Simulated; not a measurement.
Molecular dynamics of C2H2F3N

The input (input.yaml):

```yaml
crystal:
  periodic: [false, false, false]
  atoms:
    - { symbol: C, position_ang: [0.149089, 0.166505, -1.944139] }
    - { symbol: "N", position_ang: [-0.992606, -0.226967, -1.85366] }
    - { symbol: H, position_ang: [1.159523, 0.527019, -2.178888] }
    - { symbol: F, position_ang: [0.923876, 0.289094, 0.281914] }
    - { symbol: C, position_ang: [-0.121966, -0.112363, 1.172423] }
    - { symbol: F, position_ang: [0.339278, -1.210424, 1.931769] }
    - { symbol: F, position_ang: [-0.406119, 0.967233, 2.037708] }
    - { symbol: H, position_ang: [-1.050976, -0.400096, 0.552874] }
magnetization:
  spin_polarized: true
basis:
  gaussian: { orbitals: STO-3G }
hamiltonian:
  xc: revpbe
  dispersion: d4
md:
  timestep: 2.0
  n_steps: 40
  ensemble: nve
  temperature: 300.0
  initial_velocities: maxwell_boltzmann
  seed: 370233
```

Launched with:

```bash
$ dft run input.yaml --threads 1 --pin off --max-ram 2048MiB --backend cpu --events-out ev --progress --plain --runs-dir out
```

It starts from a relaxed structure.

Output, in part (step lines, the closing report, with atoms numbered from 0):

```
md step     0: t =     0.00 fs  T =   300.0 K  F+E_penalty+E_count = -11579.44166470 eV  E_kin = 0.232668 eV  conserved = -11579.20899671 eV  (27 SCF iters)
[... lines left out ...]
Total energy: -11579.29992403 eV, -425.5314234766 hartree
Atom 0 at     0.163350     0.063026    -2.055389 Å, force    -1.764918    -1.332130     0.407333 eV/Å
Atom 1 at    -0.962996    -0.399265    -1.920587 Å, force     1.315065     0.900457    -0.175372 eV/Å
Atom 2 at     1.219905     0.235217    -2.235947 Å, force     0.486786     0.447040    -0.131946 eV/Å
Atom 3 at     0.908249     0.467241     0.335903 Å, force    -0.551139    -0.442937     0.541780 eV/Å
Atom 4 at    -0.147068    -0.029834     1.217633 Å, force     0.219712     2.433073    -1.160300 eV/Å
Atom 5 at     0.237650    -1.229014     1.755741 Å, force     0.339763    -1.280971     0.561132 eV/Å
Atom 6 at    -0.304556     0.947747     2.253559 Å, force    -0.042364    -0.548066    -0.405906 eV/Å
Atom 7 at    -1.097887    -0.104438     0.558730 Å, force    -0.002905    -0.176466     0.363280 eV/Å
Dipole moment:     0.305632     0.062572    -0.037275 e Å
```

The steps, from the saved trajectory:

```tsv
time (fs)	T (K)	potential energy less start (eV)	conserved less start (meV/atom)
0.0	300	0.000	0.00
2.0	244	0.054	1.33
4.0	178	0.104	1.22
6.0	137	0.136	1.21
8.0	123	0.149	1.52
10.0	151	0.123	0.91
12.0	171	0.108	0.93
14.0	174	0.108	1.28
16.0	185	0.095	0.70
18.0	152	0.124	1.12
20.0	137	0.140	1.77
22.0	182	0.095	0.43
24.0	175	0.108	1.41
26.0	183	0.097	0.78
28.0	162	0.116	1.06
30.0	134	0.140	1.45
32.0	140	0.130	0.82
34.0	128	0.143	1.23
36.0	129	0.144	1.42
38.0	165	0.110	0.75
40.0	165	0.113	1.12
42.0	169	0.113	1.44
44.0	208	0.077	0.65
46.0	214	0.078	1.43
48.0	217	0.068	0.42
50.0	153	0.124	1.29
52.0	104	0.163	1.43
54.0	95	0.168	1.16
56.0	103	0.163	1.32
58.0	145	0.131	1.27
60.0	196	0.086	0.75
62.0	207	0.080	0.99
64.0	187	0.095	0.95
66.0	148	0.128	1.34
68.0	148	0.132	1.74
70.0	208	0.074	0.39
72.0	210	0.081	1.42
74.0	202	0.081	0.59
76.0	156	0.123	1.33
78.0	124	0.147	1.36
80.0	130	0.142	1.22
```

The run went to its last step. The conserved energy stayed within 1.8 meV per atom of its start (net change 1.2 meV per atom), so the integration is sound. The temperature averaged 0.55 of the 300 K drawn at the start: a run that starts near a minimum puts about half its kinetic energy into the potential. A step of 2 fs is long for free X–H stretches (periods near 10 fs) and can bias their spread and the temperature. A run of 0.08 ps of so small a system gives no equilibrium averages. Limits of this set-up: minimal basis.

The same pairs are bonded in the first frame and the last. Pairs count as bonded within 1.25 times the sum of covalent radii (0.12 Å more for H–H).

Last frame:

```xyz
8
Properties=species:S:1:pos:R:3
C 0.163 0.063 -2.055
N -0.963 -0.399 -1.921
H 1.220 0.235 -2.236
F 0.908 0.467 0.336
C -0.147 -0.030 1.218
F 0.238 -1.229 1.756
F -0.305 0.948 2.254
H -1.098 -0.104 0.559
```

The run took 2.5 min on 1 thread of Arm Neoverse N1, with other jobs on the host, peak memory 0.11 GiB.
